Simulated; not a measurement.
The C1–H2 bond of CH is stretched (multiplicity 2).


Cores are frozen in the correlated methods.

Codes used: the program with Gaussian orbitals.

FIC-MRCISD+Q on CASSCF(5,5)/cc-pVTZ, total energies (hartree):

| R (Å) | CASSCF | MRCISD | weight c² of the reference |
|---|---|---|---|
| 1.124 | -38.319725 | -38.407574 | 0.96475 |
| 1.966 | -38.237894 | -38.316806 | 0.96307 |
| 4.494 | -38.205616 | -38.279117 | 0.96544 |

Add the Davidson correction (E_MRCISD − E_CASSCF)(1 − c²)/c² and give the energies above the first point at the three levels.


Corrections (hartree): -0.003210, -0.003026, -0.002631. Above the first point (kcal/mol):
- R = 1.966 Å: CASSCF 51.3, MRCISD 57.0, with the correction 57.1
- R = 4.494 Å: CASSCF 71.6, MRCISD 80.6, with the correction 81.0
